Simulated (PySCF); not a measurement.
Molecule: SMILES C=C[CH+]CCl, [C₄H₆Cl]+.

Atom-mapped SMILES (the numbers label the heavy atoms): `[CH2:1]=[CH:2][CH+:3][CH2:4][Cl:5]`; H(Xn) means a hydrogen on atom n. Ha(C1) is cis to C3; Hb(C1) is trans to C3.

Geometry PBE0-D3(BJ)/def2-SVP throughout; GIAO in PySCF 2.14.0 with density-fitted response routines, gas phase, one conformer, non-relativistic; equivalent atoms averaged; basis pcSseg-2.

Problem. How do the shifts δ (against TMS, HCl at the same level) depend on the functional? (a selection of nuclei; ppm; last column core-seconds on shared hosts with different chips, so compare them loosely)

Solution. 
| functional | kind | C1 | C2 | C4 | Cl5 | H(C3) | Hb(C1) | Ha(C1) | H(C2) | H(C4) | core-s |
| --- | --- | --- | --- | --- | --- | --- | --- | --- | --- | --- | --- |
| HF | Hartree–Fock | 215.6 | 134.8 | 46.3 | 42.4 | 9.51 | 9.44 | 9.25 | 7.55 | 4.91 | 16 |
| LDA | LDA | 223.1 | 156.4 | 57.4 | 359.6 | 8.19 | 9.11 | 9.06 | 7.81 | 5.03 | 35 |
| PBE | GGA | 212.5 | 148.8 | 56.0 | 325.4 | 8.15 | 8.94 | 8.89 | 7.66 | 4.97 | 42 |
| BLYP | GGA | 210.4 | 148.2 | 56.4 | 326.8 | 8.12 | 8.82 | 8.76 | 7.56 | 4.96 | 42 |
| BP86 | GGA | 211.2 | 147.9 | 56.1 | 320.6 | 8.13 | 8.92 | 8.86 | 7.62 | 4.96 | 42 |
| OPBE | GGA | 205.9 | 142.9 | 54.7 | 301.0 | 8.21 | 9.00 | 8.93 | 7.69 | 4.99 | 44 |
| KT2 | GGA | 198.2 | 138.4 | 53.5 | 282.5 | 7.96 | 8.71 | 8.60 | 7.42 | 4.96 | 43 |
| KT3 | GGA | 195.8 | 136.5 | 53.5 | 277.9 | 8.01 | 8.69 | 8.59 | 7.43 | 4.96 | 44 |
| B97-D | GGA | 203.7 | 142.4 | 55.5 | 302.3 | 8.12 | 8.81 | 8.75 | 7.52 | 4.97 | 41 |
| B3LYP | global hybrid | 214.3 | 146.9 | 54.6 | 240.3 | 8.47 | 9.00 | 8.90 | 7.60 | 4.94 | 27 |
| PBE0 | global hybrid | 216.3 | 146.5 | 53.8 | 219.3 | 8.58 | 9.15 | 9.04 | 7.69 | 4.94 | 27 |
| mPW1PW91 | global hybrid | 215.9 | 146.3 | 54.0 | 217.7 | 8.58 | 9.13 | 9.02 | 7.66 | 4.94 | 27 |
| WP04 | global hybrid | 210.4 | 144.6 | 56.8 | 259.6 | 8.31 | 8.76 | 8.65 | 7.39 | 4.94 | 50 |
| B97-2 | global hybrid | 210.3 | 142.8 | 53.6 | 221.2 | 8.49 | 9.04 | 8.94 | 7.60 | 4.94 | 24 |
| BHandHLYP | global hybrid | 217.1 | 143.5 | 51.6 | 144.5 | 8.92 | 9.21 | 9.05 | 7.61 | 4.93 | 45 |
| CAM-B3LYP | range-separated hybrid | 221.1 | 147.7 | 52.9 | 186.5 | 8.82 | 9.24 | 9.08 | 7.66 | 4.93 | 63 |
| wB97X-D | range-separated hybrid | 218.4 | 145.6 | 52.9 | 182.7 | 8.80 | 9.25 | 9.09 | 7.65 | 4.90 | 61 |
| LC-wPBE | range-separated hybrid | 229.1 | 148.2 | 51.7 | 145.8 | 9.15 | 9.53 | 9.34 | 7.74 | 4.89 | 76 |

Problem. Which nucleus among those listed moves most, in ppm?

Solution. Cl5 (chlorine bonded to C): from 42.4 ppm with HF to 359.6 ppm with LDA. The smallest spread is 0.14 ppm, at H(C4). Proton shifts span only some 12 ppm, so a few tenths of a ppm matter as much there as several ppm in carbon.
